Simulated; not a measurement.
Cost against result

The pair of HCl (SMILES Cl, atoms 1–2) and CH2F2 (SMILES FCF, atoms 3–7), both closed shells, in one local arrangement (a lower one may exist), relaxed at PBE0-D4/def2-TZVP:

```csv
atom,x (Å),y (Å),z (Å)
Cl1,0.1134,-0.6424,-2.7348
H2,0.1845,0.3368,-1.9079
F3,0.3412,0.9910,0.0931
C4,-0.0195,-0.0003,0.9566
F5,-1.3002,0.2028,1.3187
H6,0.0604,-0.9572,0.4350
H7,0.6202,0.0692,1.8393
```

Interaction energies are counterpoise-corrected; the time is that of the whole pair.

Computed with an electronic-structure code (basis: as named in each row); correlated methods freeze the cores. B3LYP uses VWN-RPA correlation. Extrapolation: Hartree–Fock as exp(−7.88 √X), correlation as X^−2.97.

Times are rough, for one single point on 4 threads of a shared host (Arm Neoverse V2).

The estimate by CCSD(T) at an estimated basis limit (MP2 extrapolated from triple and quadruple zeta, plus CCSD(T) − MP2 in triple zeta) is -11.0 kJ/mol.

```csv
method,basis,time (s),interaction energy (kJ/mol),method less estimate
HF,STO-3G,under 1,-1.8,9.2
PBE-D4,STO-3G,under 1,-16.2,-5.2
SPW92,def2-SVP,under 1,-18.3,-7.3
B3LYP-D4,6-31G,under 1,-13.4,-2.4
PBE-D4,def2-SVP,under 1,-12.4,-1.4
PBE0-D4,def2-SVP,under 1,-12.2,-1.2
CCSD(T),def2-SVP,1,-6.0,5.0
PBE-D4,def2-TZVPPD,1,-11.5,-0.5
revPBE-D4,def2-TZVPPD,1,-9.2,1.8
BLYP-D4,def2-TZVPPD,1,-10.0,1.0
HSE06-D4,def2-TZVPPD,2,-11.1,-0.1
wB97M-V,def2-SVP,2,-11.0,0.0
B3LYP-D4,def2-TZVPPD,2,-10.8,0.2
PBE0-D4,def2-TZVPPD,2,-11.1,-0.1
r2SCAN-D4,def2-TZVPPD,2,-11.5,-0.5
B2PLYP,def2-TZVPPD,3,-8.2,2.8
wB97X-V,def2-TZVPPD,5,-10.9,0.1
wB97M-V,def2-TZVPPD,5,-10.7,0.3
B97M-V,def2-TZVPPD,6,-11.3,-0.3
MP2,def2-QZVPPD,10,-10.9,0.1
CCSD(T),def2-TZVPPD,63,-9.4,1.6
```

T1 diagnostic: at most 0.012.
